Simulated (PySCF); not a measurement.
**Question.** Write a Z-matrix for InChI=1S/C4H4O2/c5-1-4-2-6-3-4/h1-2H,3H2 as optimised with PBE0-D3(BJ)/def2-SVP.

**Answer.** 
Z-matrix in Å and degrees, rows numbered from 1:
```
O 
C   1  1.2116
C   2  1.4406  1  124.30
C   3  1.3572  2  138.37  1   179.62
O   4  1.3483  3   98.90  2  -179.71
C   5  1.4655  4   87.70  3    -0.06
H   2  1.1205  1  121.35  3   179.97
H   4  1.0933  3  139.76  2     0.32
H   6  1.0993  3  117.28  2   -68.53
H   6  1.0992  3  117.35  2    67.94
```

The 4-membered ring C3–C4–O5–C6 has internal angles of 85.8° to 98.9° (sum 360°, against 360° for a flat polygon); it is planar, 0.00 Å rms from its mean plane, widest ring torsion 0°. The C–O distances run from 1.212 Å (O1=C2, drawn double) to 1.465 Å (O5–C6, drawn single), a spread of 0.253 Å. The 3 C–C bonds span 1.357 Å (C3=C4, drawn double) to 1.505 Å (C3–C6, drawn single), a spread of 0.148 Å. The 6 heavy atoms lie in one plane (0.002 Å rms).

Theory: PBE0-D3(BJ)/def2-SVP geometry optimisation, gas phase in PySCF 2.14.0.

Point group: Cs (every atom within 0.08 Å of its image). Whether it is a minimum is left open (no frequencies). The numbers are those of one conformer (O1–C2–C3–C4 180°).

Time: 17 s wall; peak memory 0.45 GiB. Hardware: an Arm Neoverse V2 with one thread (shared host). These figures are those of the optimisation.
